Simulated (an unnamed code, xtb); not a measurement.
C2HF2O−: which of two structures lies lower

Structure X: a singlet given by its coordinates. Structure Y: `[O-]/C(F)=C/F`, a singlet. Both are isolated ions in the gas phase, relaxed with r2SCAN-D4/def2-SVPD.

X (Å):

```xyz
6

C    -1.6843   -2.0660   -0.4742
C    -1.4872   -1.9814    0.8756
F    -0.3841   -1.9155   -1.1380
F    -2.5920   -2.0977    1.7250
O    -2.6472   -2.2304   -1.2183
H    -0.5463   -1.8288    1.3964
```

Close contacts (Å): C1–C2 1.37, C1–F3 1.47, C1–O5 1.23, C2–F4 1.40, C2–H6 1.09.

Y (Å):

```xyz
6

C    -1.6114   -2.0740   -0.4906
C    -1.4356   -2.2253    0.8581
F    -1.9632   -0.7130   -0.8293
F    -1.5901   -1.1607    1.7517
O    -1.5278   -2.8588   -1.4395
H    -1.1677   -3.1621    1.3419
```

Quicker runs give these differences E(Y) − E(X): GFN2-xTB +1.18 kcal/mol; HF/STO-3G −4.11 kcal/mol (at GFN2-xTB geometries); r2SCAN-D4/def2-SVPD//GFN2-xTB +0.86 kcal/mol.

Task: Estimate E(Y) − E(X) at the level CCSD(T)/def2-SVPD + ΔMP2/def2-TZVPPD.

Result: Calculated at CCSD(T)/def2-SVPD + ΔMP2/def2-TZVPPD: E(Y) − E(X) = +1.09 kcal/mol, so structure X lies lower.

Level by level:

```csv
level,geometry,E(Y) − E(X) (kcal/mol),departure from the last row (kcal/mol),"job, with rough time for the two"
GFN2-xTB,GFN2-xTB,+1.18,+0.09,optimisation
HF/STO-3G,GFN2-xTB,−4.11,−5.20,"single point, 0.2 s"
r2SCAN-D4/def2-SVPD//GFN2-xTB,GFN2-xTB,+0.86,−0.23,"single point, 3.1 s"
r2SCAN-D4/def2-SVPD,r2SCAN-D4/def2-SVPD,+1.12,+0.04,"optimisation, 31 s"
HF/def2-SVPD,r2SCAN-D4/def2-SVPD,+0.89,−0.20,part of the CCSD(T) run
MP2/def2-SVPD,r2SCAN-D4/def2-SVPD,+1.39,+0.31,part of the CCSD(T) run
CCSD(T)/def2-SVPD,r2SCAN-D4/def2-SVPD,+1.19,+0.10,single point
CCSD(T)/def2-SVPD + ΔMP2/def2-TZVPPD,r2SCAN-D4/def2-SVPD,+1.09,,"single point, 39 s"
```

HF/STO-3G puts the two in the other order. The largest departure from CCSD(T)/def2-SVPD + ΔMP2/def2-TZVPPD is that of HF/STO-3G, 5.20 kcal/mol. The last row adds to CCSD(T) the change of the MP2 difference between the two basis sets, here −0.10 kcal/mol.

With harmonic frequencies from r2SCAN-D4/def2-SVPD (ideal gas, rigid rotor, one conformer each, 298.15 K, 1 atm): the zero-point term adds +0.01 kcal/mol; ΔH is +1.07 and ΔG +1.13 kcal/mol.

The correlated steps freeze 5 core orbitals. Run with the unnamed code, xtb 6.7.1; the last row on 2 threads of Arm Neoverse V1 on a shared host.
